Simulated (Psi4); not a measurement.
# r2SCAN/6-31G(d) (spherical functions) run of C4H9Cl (SMILES CCCCCl)

Aim: the vertical ionisation energy of C4H9Cl at r2SCAN/6-31G* (spherical functions), from 2 runs. 

The calculation is run with Psi4 1.11.

2 further runs of the same task are left out: 2 set aside as unsound or not needed.

### Step 1. The system as given

C4H9Cl has 14 atoms, charge 0, and is taken as a singlet. SMILES: `CCCCCl`. The shape is that of a PBE0-D4/def2-TZVP optimisation. This is one conformer, not always the lowest.

Bond lengths: C1–C2 1.518 Å, C2–C3 1.519 Å, C3–C4 1.510 Å, C4–Cl5 1.790 Å, C1–H6 1.094 Å, C1–H7 1.093 Å, C1–H8 1.092 Å, C2–H9 1.094 Å, C2–H10 1.096 Å, C3–H11 1.095 Å, C3–H12 1.098 Å, C4–H13 1.091 Å, C4–H14 1.089 Å. Some angles: C1–C2–C3 112.5°, C2–C3–C4 114.4°, C3–C4–Cl5 112.2°, C1–C2–H9 109.9°, C1–C2–H10 109.8°, C3–C2–H9 109.1°, C3–C2–H10 109.1°, C2–C1–H6 111.4°, C2–C1–H7 111.1°, C2–C1–H8 111.4°.

### Step 2. Energy and forces at r2SCAN/6-31G(d) (spherical functions)

File c4h9cl.in:

```
memory 1600 MB

molecule {
  C     -1.524400     0.759500     0.972100
  C     -0.619100     0.408500    -0.195200
  C      0.553200    -0.463500     0.220100
  C      1.473800    -0.851500    -0.912800
  Cl     2.323200     0.561500    -1.610000
  H     -1.939800    -0.138700     1.438100
  H     -0.976300     1.307300     1.743600
  H     -2.360800     1.385100     0.653500
  H     -0.238300     1.323100    -0.658700
  H     -1.195700    -0.111200    -0.969500
  H      1.135500     0.036600     1.001100
  H      0.177600    -1.396000     0.661200
  H      0.925600    -1.313600    -1.734800
  H      2.252500    -1.536300    -0.579900
  units angstrom
  symmetry c1
}

set {
  reference rks
  puream true
  e_convergence 1e-09
  d_convergence 1e-08
  scf_type pk
  dft_radial_points 99
  dft_spherical_points 590
}

result, w = gradient("r2scan/6-31G*", return_wfn=True)
oeprop(w, "WIBERG_LOWDIN_INDICES", "QUADRUPOLE", "LOWDIN_CHARGES")
print_variables()
```

Command:

```console
$ psi4 c4h9cl.in c4h9cl.out -n 1
```

c4h9cl.out, cut to the lines that bear on the results:

```text
[...]
  Running in c1 symmetry.
[...]
  Nuclear repulsion =  225.422265171395651
[...]
  Multiplicity = 1
[...]
  Nalpha       = 25
  Nbeta        = 25
[...]
    Number of basis functions: 92
[...]
   @RKS iter   1:  -617.49359962392180   -1.43975e-01   9.21817e-03 ADIIS/DIIS
[...]
   @RKS iter  12:  -617.89026359357069   -3.06954e-12   6.53912e-09 DIIS
[...]
    Orbital Energies [Eh]
    ---------------------
    Doubly Occupied:
       1A   -101.170538     2A    -10.097045     3A    -10.048735
       4A    -10.037993     5A    -10.028660     6A     -9.347159
       7A     -7.093053     8A     -7.082740     9A     -7.082574
      10A     -0.823357    11A     -0.755011    12A     -0.684284
      13A     -0.599774    14A     -0.550472    15A     -0.449670
      16A     -0.430018    17A     -0.410500    18A     -0.394918
      19A     -0.361126    20A     -0.340405    21A     -0.322984
      22A     -0.309151    23A     -0.300717    24A     -0.262407
      25A     -0.259190
[...]
  @RKS Final Energy:  -617.89026359357069
   => Energetics <=
    Nuclear Repulsion Energy =            225.4222651713956509
    One-Electron Energy =               -1293.9042006861909613
    Two-Electron Energy =                 503.8315475849828999
    DFT Exchange-Correlation Energy =     -53.2398756637581982
    Empirical Dispersion Energy =           0.0000000000000000
    VV10 Nonlocal Energy =                  0.0000000000000000
    Total Energy =                       -617.8902635935706940
[...]
  -Total Gradient:
     Atom            X                  Y                   Z
    ------   -----------------  -----------------  -----------------
       1        0.001256429800    -0.000386927096    -0.001768757633
       2        0.000774992243    -0.001071050600     0.002378052813
       3       -0.000091079673     0.000386789353    -0.002576042045
       4        0.001098537242     0.004798435801    -0.000409384803
       5       -0.004058737416    -0.006554726792     0.003359692309
       6        0.001114080414     0.002488269613    -0.001257786020
       7       -0.001565679273    -0.001484001200    -0.002111860950
       8        0.002291154438    -0.001705587517     0.000952276020
       9       -0.001006469698    -0.002667842346     0.001162491136
      10        0.001703197928     0.001542552999     0.002267360021
      11       -0.001648807428    -0.001382682750    -0.002308605091
      12        0.000965532880     0.002791884948    -0.001101494002
[...]
 Multipole Moments:
 ------------------------------------------------------------------------------------
     Multipole            Electronic (a.u.)      Nuclear  (a.u.)        Total (a.u.)
 ------------------------------------------------------------------------------------
 L = 1.  Multiply by 2.5417464519 to convert [e a0] to [Debye]
 Dipole X            :         10.0602775          -10.5497693           -0.4894919
 Dipole Y            :          1.7726193           -2.3539118           -0.5812926
 Dipole Z            :         -6.9280917            7.3216553            0.3935636
 Magnitude           :                                                    0.8558012
 L = 2.  Multiply by 1.3450342976 to convert [e a0^2] to [Debye ang]
 Quadrupole XX       :       -444.0373493          413.3847011          -30.6526482
 Quadrupole XY       :         36.9189735          -37.7540443           -0.8350708
[...]
```

Run time: 50 s. Hardware: 1 thread of AMD EPYC 9R45 (Zen 5), shared host; peak memory 0.99 GiB.

### Step 3. The doublet cation: the energy at U-r2SCAN/6-31G(d) (spherical functions)

File calc.py:

```python
import psi4

psi4.set_memory('1600 MB')
psi4.set_num_threads(1)
psi4.core.set_output_file('psi4.out', False)

geom = psi4.geometry("""
1 2
C     -2.88069850     1.43524699     1.83700277
C     -1.16992944     0.77195312    -0.36887454
C      1.04539649    -0.87588806     0.41592872
C      2.78507836    -1.60910180    -1.72494201
Cl     4.39021173     1.06108122    -3.04245906
H     -3.66569074    -0.26210501     2.71761514
H     -1.84493962     2.47043896     3.29492647
H     -4.46126544     2.61745966     1.23493602
H     -0.45032174     2.50029664    -1.24476260
H     -2.25954553    -0.21013755    -1.83208948
H      2.14578401     0.06916398     1.89180482
H      0.33561536    -2.63805767     1.24948691
H      1.74913050    -2.48234424    -3.27829688
H      4.25660810    -2.90318625    -1.09585218
units bohr
symmetry c1
no_reorient
no_com
""")

options = {'reference': 'uks', 'puream': True, 'e_convergence': 1e-09, 'd_convergence': 1e-08, 'scf_type': 'pk', 'dft_radial_points': 99, 'dft_spherical_points': 590, 'maxiter': 200}
psi4.set_options(options)

e, wfn = psi4.energy('r2scan/6-31G*', molecule=geom, return_wfn=True)
psi4.oeprop(wfn, 'WIBERG_LOWDIN_INDICES', 'DIPOLE', 'QUADRUPOLE')
print('E =', round(e, 9))
```

Command:

```console
$ python calc.py
```

psi4.out, cut to the lines that bear on the results:

```text
[...]
  Running in c1 symmetry.
[...]
  Nuclear repulsion =  225.422265244858664
[...]
  Multiplicity = 2
[...]
  Nalpha       = 25
  Nbeta        = 24
[...]
    Number of basis functions: 92
[...]
   @UKS iter   1:  -617.07057740998687    2.79047e-01   9.43688e-03 DIIS/ADIIS
[...]
   @UKS iter  21:  -617.51634004948676   -3.52429e-12   7.36352e-09 DIIS
[...]
   @S^2 Observed:                7.520310339E-01
[...]
  @UKS Final Energy:  -617.51634004948676
   => Energetics <=
    Nuclear Repulsion Energy =            225.4222652448586643
    One-Electron Energy =               -1282.6145880496169411
    Two-Electron Energy =                 492.5483761857922218
    DFT Exchange-Correlation Energy =     -52.8723934305207024
    Empirical Dispersion Energy =           0.0000000000000000
    VV10 Nonlocal Energy =                  0.0000000000000000
    Total Energy =                       -617.5163400494867574
[...]
 Multipole Moments:
 ------------------------------------------------------------------------------------
     Multipole            Electronic (a.u.)      Nuclear  (a.u.)        Total (a.u.)
 ------------------------------------------------------------------------------------
 L = 1.  Multiply by 2.5417464519 to convert [e a0] to [Debye]
 Dipole X            :        -68.0366570           69.1180558            1.0813987
 Dipole Y            :        -15.7751587           15.5331708           -0.2419879
 Dipole Z            :         47.1094775          -47.8293462           -0.7198686
 Magnitude           :                                                    1.3214357
 L = 2.  Multiply by 1.3450342976 to convert [e a0^2] to [Debye ang]
 Quadrupole XX       :       -522.7250356          506.7048603          -16.0201753
 Quadrupole XY       :         13.9106734          -16.7782575           -2.8675840
[...]
```

On the terminal:

```text
E = -617.516340049
```

It took 1.9 min on 1 thread of AMD EPYC 9R45 (Zen 5), shared host; peak memory 0.99 GiB.

### Step 4. Results

At r2SCAN/6-31G* (spherical functions):

| quantity | value |
| --- | --- |
| singlet C4H9Cl: total energy | -617.89026 Eh |
| singlet C4H9Cl: dipole moment | 2.18 D |
| singlet C4H9Cl: HOMO energy | -7.05 eV |
| singlet C4H9Cl: LUMO energy | 0.45 eV |
| singlet C4H9Cl: HOMO–LUMO gap | 7.50 eV |
| singlet C4H9Cl: largest force on an atom | 0.432 eV/Å |
| doublet cation: total energy | -617.51634 Eh |
| doublet cation: HOMO energy (highest over α and β) | -13.36 eV |
| doublet cation: LUMO energy (lowest over α and β) | -13.03 eV |
| doublet cation: ⟨S²⟩ | 0.752 |
| vertical ionisation energy (to the doublet cation) | 10.175 eV |

Removing an electron at fixed nuclei costs 10.17 eV (235 kcal/mol). The largest force (singlet C4H9Cl) is 0.43 eV/Å: the shape isn't a stationary point for this species at this level. −ε(HOMO) before ionisation, 7.05 eV, is 3.12 eV below this ionisation energy.
